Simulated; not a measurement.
The input, for the program:

```yaml
crystal:
  periodic: [false, false, false]
  atoms:
    - {symbol: Al, position_ang: [0.000000, 0.000000, 1.908340]}
    - {symbol: C, position_ang: [0.000000, 0.000000, -4.730660]}
    - {symbol: H, position_ang: [0.000000, 1.398998, 2.643314]}
    - {symbol: H, position_ang: [0.000000, -1.398998, 2.643314]}
basis:
  gaussian: {orbitals: 6-31G}
magnetization: {spin_polarized: true, initial_magnetization: 3}
correlation: {method: ccsd_t, electrons: valence}
scf: {lower_state_search: off}
```

```sh
$ dft run in.yaml --threads 1 --pin off --events-out ev --progress --plain --max-ram 2393MiB
```

(1) Roughly how long does this take on 1 thread of Arm Neoverse N1, shared host, and how much host memory?

```
these checks for a lower state are left out or cut short: stability, starts, cluster_reference, orbital_swaps, neighbouring_geometries, increment
329 factors; integrals over basis functions are off by at most 1.5e-4 eV
mean field evaluation 1: about -7630.5366 eV, gradient 1.2e1 eV
mean field evaluation 2: about -7630.5501 eV, gradient 1.2e1 eV
mean field evaluation 4: about -7631.1677 eV, gradient 9.1e0 eV
mean field evaluation 8: about -7636.5135 eV, gradient 9.7e0 eV
mean field evaluation 16: about -7637.3114 eV, gradient 1.6e-4 eV
mean field -7637.31137286 eV, -280.6660161969 hartree, gradient 4.8e-6 eV, S^2 3.753035; 0 other end points of the search recorded, 0 dependent functions left out
6 core orbitals not correlated: weight in the atoms' cores, before any rotation towards them, 1.000 or more for the frozen orbitals, at most 0.000 for the correlated occupied ones
reference -7637.31137286 eV, -280.6660161969 hartree; 6, 3 occupied and 14, 17 virtual orbitals, 329 factors
second order -1.44822136 eV of doubles, -0.00000000 eV of singles
cycle   1  -1.90139327 eV  change   -4.5e-1 eV  update   6.2e-2
cycle   2  -2.18699251 eV  change   -2.9e-1 eV  update   2.8e-2
cycle   3  -2.19639577 eV  change   -9.4e-3 eV  update   5.4e-3
cycle   4  -2.19821736 eV  change   -1.8e-3 eV  update   1.1e-3
cycle   5  -2.19742248 eV  change    7.9e-4 eV  update   4.4e-4
cycle   6  -2.19751028 eV  change   -8.8e-5 eV  update   1.6e-4
cycle   7  -2.19762807 eV  change   -1.2e-4 eV  update   5.3e-5
cycle   8  -2.19756548 eV  change    6.3e-5 eV  update   1.8e-5
cycle   9  -2.19758540 eV  change   -2.0e-5 eV  update   6.3e-6
cycle  10  -2.19758403 eV  change    1.4e-6 eV  update   2.0e-6
perturbative correction -0.02365293 eV, -0.0008692292 hartree
Total energy: -7639.53260982 eV, -280.7476451497 hartree
Checks for a lower state left out: stability, starts, cluster_reference, orbital_swaps, neighbouring_geometries, increment
```

## Answers

(1) 0.51 s wall and 0.19 GiB.
